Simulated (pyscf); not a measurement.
## Four-centre exchange: H₂B–NH₂ + ammonia (NH₃) → H₂B–NH₂ + ammonia (NH₃)

Gas phase, singlet surface, charge 0. Bonds broken: B1–N2, N7–H8. Bonds formed: B1–N7, N2–H8. Single points on ωB97X-D3(BJ)/def2-SVP structures (PySCF, gas phase). MP2 and CC: frozen core, UHF for open shells. ΔMP2 is the change of the MP2 total energy from the triple- to the quadruple-zeta basis.

Transition state (Å):

```xyz
10

B     -1.3029    -0.4316    -0.1567
N     -1.6366     1.0016     0.4989
H     -1.1423    -1.2929     0.6950
H     -2.0837    -0.7121    -1.0539
H     -1.6809     1.0379     1.5153
H     -2.4347     1.5032     0.1146
N      0.1015     0.1064    -0.7340
H     -0.4794     1.0844    -0.0964
H      0.9438    -0.3139    -0.3467
H      0.1898     0.1515    -1.7472
```

One imaginary mode, 1461i cm⁻¹; descent along it reached the two sides named, in the forms told below.

```
bond   change  reactant side (Å)  saddle  product side
-----  ------  -----------------  ------  ------------
B1–N2  breaks              1.500   1.611         1.733
N7–H8  breaks              1.023   1.304         2.361
B1–N7   forms              1.733   1.611         1.500
N2–H8   forms              2.362   1.304         1.023
```

Electronic energies relative to the separated reactants (kJ/mol):

| level | barrier | reaction energy | reverse barrier |
|---|---|---|---|
| ωB97X-D3(BJ)/def2-TZVP | 55.6 | 0.0 | 55.6 |
| PBE/def2-TZVP | 36.0 | 0.0 | 36.0 |
| r²SCAN/def2-TZVP | 44.0 | 0.0 | 44.0 |
| B3LYP-D3(BJ)/def2-TZVP | 61.1 | 0.0 | 61.1 |
| PBE0-D3(BJ)/def2-TZVP | 38.1 | 0.0 | 38.1 |
| M06-2X/def2-TZVP | 49.7 | 0.0 | 49.7 |
| ωB97M-D3(BJ)/def2-TZVP | 56.0 | 0.0 | 56.0 |
| HF/def2-TZVP | 131.8 | 0.0 | 131.8 |
| MP2/def2-QZVPP | 54.4 | 0.0 | 54.4 |
| CCSD/def2-TZVPP | 71.3 | 0.0 | 71.3 |
| CCSD(T)/def2-TZVPP | 61.0 | 0.0 | 61.0 |
| CCSD(T)/def2-TZVPP + ΔMP2(QZVPP) | 63.4 | 0.0 | 63.4 |

With CCSD(T)/def2-TZVPP + ΔMP2(QZVPP) energies and thermal terms (ideal gas, 1 atm, RRHO with modes under 100 cm⁻¹ raised to 100, one conformer, R ln 2 for rigid chiral ones), in kJ/mol:

```tsv
T (K)	ΔH‡	ΔG‡	ΔH	ΔG
298	59.7	106.7	0.0	0.0
600	59.3	154.9	0.0	0.0
900	61.7	202.3	0.0	0.0
1200	64.9	248.7	0.0	0.0
```

On the reactant side the descent ends in an adduct with a B–N contact, 18.0 kJ/mol under the separated species and 73.6 kJ/mol under the saddle at ωB97X-D3(BJ)/def2-TZVP. On the product side the descent ends in an adduct with a B–N contact, 18.0 kJ/mol under the separated species and 73.6 kJ/mol under the saddle at ωB97X-D3(BJ)/def2-TZVP. What is counted as formed (B–N) is already present as a longer contact in the reactant adduct; forming that adduct is a step of its own. What is counted as broken (B–N) persists as a longer contact in the product adduct; parting that adduct is a step of its own. This is the saddle that the search found; another between the same sides may lie lower. The CCSD(T) − MP2 part came from the unnamed code, without density fitting, on the same reference.
